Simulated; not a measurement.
Species: CH₃O, charge 0, doublet. CH3O (SMILES C[O], doublet).
wB97X-D3(BJ)/def2-SVP geometry:
```
C
O 1 1.3597
H 1 1.1098 2 113.80
H 1 1.1098 3 110.82 2 129.77
H 1 1.1152 3 106.12 4 114.77
```
Charge 0, spin multiplicity 2.

Hartree-Fock and MP2 correlation energies in hartree. Open shells are spin-unrestricted; no spin-orbit coupling. Correlated methods leave the cores frozen. No relativity.

| basis | X | E(HF) | E(corr, MP2) |
|---|---|---|---|
| cc-pVTZ | 3 | -114.46492 | -0.36885 |
| cc-pVQZ | 4 | -114.47369 | -0.39731 |
| cc-pV5Z | 5 | -114.47602 | withheld |

Q: Fit E(corr) = E∞ + A/X³ to X = 3 and 4, predict X = 5, and compare with the run.

A: A = (-0.36885 - (-0.39731))/(1/27 - 1/64) = 1.3292; E∞ = -0.39731 - A/64 = -0.41808; at X = 5, E∞ + A/125 = -0.40744. The run gave -0.40867, 1.23 mEh below the prediction. The same form on X = 4 and 5 gives E∞ = -0.42059, 2.51 mEh below the first estimate.
